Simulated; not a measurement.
Job for the program: R-wB97X-V/def2-TZVPPD on SiH4 (SMILES [SiH4]) with ghost functions, monomers drawn apart or pushed together. Files ending in .json are basis or fitting sets from the Basis Set Exchange.

Input:
```yaml
crystal:
  periodic: [false, false, false]
  atoms:
    - {symbol: Si, position_ang: [-0.10544162, -0.08185847, -0.04922834]}
    - {symbol: H, position_ang: [-0.04043866, -0.04940526, -1.52810870]}
    - {symbol: H, position_ang: [-1.26519590, -0.89563889, 0.37703459]}
    - {symbol: H, position_ang: [-0.25126792, 1.29784906, 0.46637914]}
    - {symbol: H, position_ang: [1.14056267, -0.67662684, 0.48414118]}
basis:
  gaussian:
    orbitals: def2-TZVPPD.json
    ghost_atoms:
      - {symbol: C, position_ang: [0.83039680, 0.59529545, 5.46609539]}
      - {symbol: O, position_ang: [0.05236530, 0.06631690, 4.84917172]}
hamiltonian:
  xc: {name: wB97X-V}
scf: {lower_state_search: off}
```

### Question
Give the final energy of this run.

### Answer
-291.8405 hartree.

### Question
How many basis functions does it have, and what does it roughly cost on one machine?

### Answer
193 functions; around 7 core-seconds (rough).
